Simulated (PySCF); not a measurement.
# One shape, several levels: [C5H5]+ (SMILES c1c2[c+]1CC2)

We compute a comparison of 4 runs (HF/STO-3G, HF/3-21G, B3LYP/6-31G*, CAM-B3LYP/pcseg-1) of [C5H5]+. 

The results are computed with PySCF 2.14.0.

## 1. The structure to begin with

[C5H5]+: 10 atoms, total charge +1, spin state singlet. SMILES: `c1c2[c+]1CC2`. Geometry: relaxed at GFN2-xTB.

Bond lengths: C1–C2 1.349 Å, C1–C3 1.348 Å, C3–C4 1.482 Å, C2–C5 1.482 Å, C4–C5 1.511 Å, C1–H6 1.068 Å, C4–H7 1.093 Å, C4–H8 1.093 Å, C5–H9 1.093 Å, C5–H10 1.093 Å. Some angles: C1–C2–C5 139.5°, C2–C1–C3 75.5°, C1–C3–C4 139.5°, C3–C4–C5 92.7°, C2–C5–C4 92.7°, C2–C1–H6 142.1°, C3–C1–H6 142.3°, C3–C4–H7 110.7°, C3–C4–H8 110.9°, C5–C4–H7 117.3°. A long bond or contact: C2–C3 1.652 Å.

## 2. Energy and gradient at HF/STO-3G (run 1)

File run.py:

```python
# c1c2[c+]1CC2
from pyscf import gto, scf

mol = gto.Mole()
mol.atom = '''
C   -1.505840   0.612640   0.771400
C   -0.277380   1.001470   0.373380
C   -0.950450  -0.502290   0.254910
C    0.317840  -0.942480  -0.373600
C    0.932270   0.433520  -0.267700
H   -2.398240   0.977760   1.230080
H    0.779510  -1.744280   0.208960
H    0.139060  -1.340550  -1.375730
H    1.805850   0.547880   0.379380
H    1.157380   0.956310  -1.201070
'''
mol.basis = 'sto-3g'
mol.verbose = 3
mol.max_memory = 1860
mol.charge = 1
mol.build()

hf = scf.RHF(mol)
hf.conv_tol = 1e-10
hf.kernel()
if not hf.converged:
    hf = hf.newton().run(hf.mo_coeff, hf.mo_occ)

etot = hf.e_tot
print('E(%s) = %.9f' % ('HF', etot))
grad = hf.nuc_grad_method().kernel()
hf.analyze()
```

Started as:

```sh
OMP_NUM_THREADS=1 python run.py
```

Standard output:

```text
converged SCF energy = -189.478545463572
E(HF) = -189.478545464
--------------- RHF gradients ---------------
         x                y                z
0 C     0.0034046942    -0.0016120519    -0.0018554847
1 C     0.0468474535     0.0065124959    -0.0174136115
2 C     0.0274618602    -0.0368080228    -0.0205692581
3 C    -0.0341772473     0.0492068999     0.0259347950
4 C    -0.0603420054    -0.0105545522     0.0222468055
5 H     0.0186295850    -0.0074424836    -0.0094854558
6 H    -0.0021019192    -0.0010002547    -0.0019655030
7 H    -0.0002934445    -0.0021900392     0.0024299385
8 H    -0.0005912550     0.0025485618    -0.0018429993
9 H     0.0011622785     0.0013394468     0.0025207733
----------------------------------------------
**** MO energy ****
MO #1   energy= -11.4184982716447  occ= 2
MO #2   energy= -11.3969169232401  occ= 2
MO #3   energy= -11.3967486652013  occ= 2
MO #4   energy= -11.3556226743977  occ= 2
MO #5   energy= -11.3553849712065  occ= 2
MO #6   energy= -1.50010539910967  occ= 2
MO #7   energy= -1.28235673132057  occ= 2
MO #8   energy= -1.13926544215146  occ= 2
MO #9   energy= -0.990989297070528 occ= 2
MO #10  energy= -0.938555725006424 occ= 2
MO #11  energy= -0.879570697809684 occ= 2
MO #12  energy= -0.870205590561339 occ= 2
MO #13  energy= -0.805019682180327 occ= 2
MO #14  energy= -0.762380762140651 occ= 2
MO #15  energy= -0.739301603874572 occ= 2
MO #16  energy= -0.686011059673652 occ= 2
MO #17  energy= -0.544868276235173 occ= 2
MO #18  energy= -0.068462599842253 occ= 0
MO #19  energy= -0.00556346048770417 occ= 0
MO #20  energy= 0.0288877755456157 occ= 0
MO #21  energy= 0.187246814248009  occ= 0
MO #22  energy= 0.312284325504506  occ= 0
MO #23  energy= 0.368643098471171  occ= 0
MO #24  energy= 0.433092381141759  occ= 0
MO #25  energy= 0.465693853909542  occ= 0
MO #26  energy= 0.480907437589734  occ= 0
MO #27  energy= 0.546681155028735  occ= 0
MO #28  energy= 0.548857429199197  occ= 0
MO #29  energy= 0.664037631429714  occ= 0
MO #30  energy= 0.809132063697348  occ= 0
 ** Mulliken atomic charges  **
charge of    0C =      0.06174
charge of    1C =      0.18356
charge of    2C =      0.18342
charge of    3C =     -0.02769
charge of    4C =     -0.02782
charge of    5H =      0.14794
charge of    6H =      0.11972
charge of    7H =      0.11968
charge of    8H =      0.11968
charge of    9H =      0.11976

WARN: System has nonzero charge 1; the dipole moment is origin-dependent.
Location of origin: [0. 0. 0.]

Dipole moment(X, Y, Z, Debye): -1.00089,  0.40790,  0.51324
```

Wall time 2.5 s (1 thread of Intel Xeon at 2.50GHz (Skylake/Cascade Lake), shared host); peak memory 0.12 GiB.

## 3. Energy and gradient at HF/3-21G (run 2)

File input.py:

```python
# c1c2[c+]1CC2
from pyscf import gto, scf

system = gto.M(
    atom='''
C     -1.505840     0.612640     0.771400
C     -0.277380     1.001470     0.373380
C     -0.950450    -0.502290     0.254910
C      0.317840    -0.942480    -0.373600
C      0.932270     0.433520    -0.267700
H     -2.398240     0.977760     1.230080
H      0.779510    -1.744280     0.208960
H      0.139060    -1.340550    -1.375730
H      1.805850     0.547880     0.379380
H      1.157380     0.956310    -1.201070
''',
    spin=0,
    basis='3-21g',
    charge=1,
    max_memory=1860,
    verbose=4,
)

calc0 = scf.RHF(system)
calc0.conv_tol = 1e-10
calc0.kernel()
if not calc0.converged:
    calc0 = calc0.newton().run(calc0.mo_coeff, calc0.mo_occ)

energy = calc0.e_tot
print('E = %.10f Eh' % energy)
grad = calc0.nuc_grad_method().kernel()
dip = calc0.dip_moment()
pop, q = calc0.mulliken_pop()
```

Started as:

```sh
OMP_NUM_THREADS=1 python input.py
```

Standard output:

```text
PySCF version 2.14.0

[... 66 lines left out ...]
converged SCF energy = -190.666546801442
[... 13 lines left out ...]
WARN: System has nonzero charge 1; the dipole moment is origin-dependent.
[... 2 lines left out ...]
Dipole moment(X, Y, Z, Debye): -0.62889,  0.25667,  0.32331
[... 66 lines left out ...]
charge of    9H =      0.37009
```

Wall time 2.5 s (1 thread of Intel Xeon at 2.50GHz (Skylake/Cascade Lake), shared host); peak memory 0.12 GiB.

Run 3 isn't shown in full; the table further down has it.

## 4. Energy and gradient at CAM-B3LYP/pcseg-1 (run 4)

File mol.xyz:

```xyz
10

C     -1.505840     0.612640     0.771400
C     -0.277380     1.001470     0.373380
C     -0.950450    -0.502290     0.254910
C      0.317840    -0.942480    -0.373600
C      0.932270     0.433520    -0.267700
H     -2.398240     0.977760     1.230080
H      0.779510    -1.744280     0.208960
H      0.139060    -1.340550    -1.375730
H      1.805850     0.547880     0.379380
H      1.157380     0.956310    -1.201070
```

File job.py:

```python
import pyscf.grad
from pyscf import gto, dft

mol = gto.Mole()
mol.atom = 'mol.xyz'
mol.basis = 'pcseg-1'
mol.spin = 0
mol.verbose = 4
mol.charge = 1
mol.max_memory = 1860
mol.build()

mf = dft.RKS(mol, xc='cam-b3lyp')
mf.grids.level = 5
mf.conv_tol = 1e-10
mf.kernel()
if not mf.converged:
    mf = mf.newton().run(mf.mo_coeff, mf.mo_occ)

etot = mf.e_tot
print('E(%s) = %.9f' % ('CAM-B3LYP', etot))
grad = mf.Gradients().kernel()
mf.analyze()
```

Started as:

```sh
OMP_NUM_THREADS=1 python job.py
```

Standard output:

```text
PySCF version 2.14.0

[... 99 lines left out ...]
Two-electron Coulomb Energy =          232.605911120731179
[... 13 lines left out ...]
MO #11  energy= -0.792312814467283 occ= 2
[... 11 lines left out ...]
MO #23  energy= -0.0521542169385008 occ= 0
[... 11 lines left out ...]
MO #35  energy= 0.28845160663475   occ= 0
[... 11 lines left out ...]
MO #47  energy= 0.51805138738296   occ= 0
[... 11 lines left out ...]
MO #59  energy= 1.30055806450484   occ= 0
[... 11 lines left out ...]
MO #71  energy= 1.88552655590112   occ= 0
[... 11 lines left out ...]
MO #83  energy= 2.383293943522     occ= 0
[... 11 lines left out ...]
MO #95  energy= 3.33511458106301   occ= 0
[... 109 lines left out ...]
WARN: System has nonzero charge 1; the dipole moment is origin-dependent.
Location of origin: [0. 0. 0.]

Dipole moment(X, Y, Z, Debye): -0.85621,  0.34934,  0.43961
```

Run time: 1.8 min. Hardware: 1 thread of Intel Xeon at 2.50GHz (Skylake/Cascade Lake), shared host; peak memory 0.96 GiB.

## 5. Overview of the runs

| run | level | integration grid | energy (Eh) | HOMO energy (eV) | LUMO energy (eV) | HOMO–LUMO gap (eV) | wall time |
| --- | --- | --- | --- | --- | --- | --- | --- |
| 1 | HF/STO-3G | – | -189.478545 | -14.83 | -1.86 | 12.96 | 2.5 s |
| 2 | HF/3-21G | – | -190.666547 | -15.64 | -3.92 | 11.72 | 2.5 s |
| 3 | B3LYP/6-31G* (spherical functions) | 5 | -193.070332 | -12.81 | -8.08 | 4.74 | 37 s |
| 4 | CAM-B3LYP/pcseg-1 | 5 | -192.905210 | -14.52 | -6.85 | 7.67 | 1.8 min |

## 6. Outcome

| quantity | value |
| --- | --- |
| run 4: total energy | -192.90521 Eh |
| run 4: HOMO energy | -14.52 eV |
| run 4: LUMO energy | -6.85 eV |
| run 4: HOMO–LUMO gap | 7.67 eV |
| run 4: largest force on an atom | 1.895 eV/Å |

**Reading.** The HOMO–LUMO gap runs from 4.74 eV (B3LYP/6-31G*) to 12.96 eV (HF/STO-3G). The two ends differ in method and basis. Totals of different functionals can't be ranked against each other. In run 1 the basis is minimal, so the values are rough. All runs together took 2.5 min, the longest 1.8 min.
